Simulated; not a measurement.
The input, for the program:

```yaml
crystal:
  periodic: [false, false, false]
  atoms:
    - {symbol: Ti, position_ang: [-0.017048, -0.369739, -0.639214]}
    - {symbol: N, position_ang: [-0.017882, 0.776827, -1.667756]}
    - {symbol: Cl, position_ang: [0.030082, 0.192298, 1.521930]}
basis:
  gaussian: {orbitals: STO-3G}
correlation: {method: sc_nevpt2, electrons: outside_noble_gas, active_space: {window: {electrons: 2, orbitals: 2}, states: [{multiplicity: 1, irrep: T2g, weights: [1]}]}}
accuracy: high
```

```sh
$ dft run in.yaml --threads 1 --pin off --events-out ev --progress --plain --max-ram 2393MiB
```

**Question.** How does this run end?

**Answer.** Stopped by an error. The input was made wrong on purpose (irrep not in the group), so the run isn't a sound calculation of what was asked.
```
the irreps are read with x along [0.015, 1.000, -0.000], y along [0.018, -0.000, 1.000] and z along [1.000, -0.015, -0.018] of the geometry given
660 factors; integrals over basis functions are off by at most 4.3e-9 eV
mean field evaluation 1: about -36667.6190 eV, gradient 6.3e1 eV
mean field evaluation 2: about -36667.6420 eV, gradient 6.3e1 eV
mean field evaluation 4: about -36681.0460 eV, gradient 7.8e0 eV
mean field evaluation 8: about -36681.5446 eV, gradient 5.7e-1 eV
mean field evaluation 16: about -36681.5398 eV, gradient 1.8e-8 eV
mean field evaluation 32: about -36681.0036 eV, gradient 4.2e0 eV
mean field evaluation 64: about -36681.5298 eV, gradient 7.9e-1 eV
mean field evaluation 96: about -36681.5509 eV, gradient 1.3e-1 eV
mean field -36681.53978585 eV, -1348.0217234893 hartree, gradient 2.2e-8 eV, S^2 0.000000; 6 other end points of the search recorded, 0 dependent functions left out; unrestricted orbitals would lower it
reference -36681.53978585 eV, -1348.0217234893 hartree; 23, 23 occupied and 9, 9 virtual orbitals, 660 factors
Error: the irrep T2g is not accepted for these orbitals, which take A', A'', or 1 to 2
```

Run time: the run behind this (3 atoms in its input) lasted 1 s of wall time on one thread of Arm Neoverse V1. The host was shared, and the program was a development build.
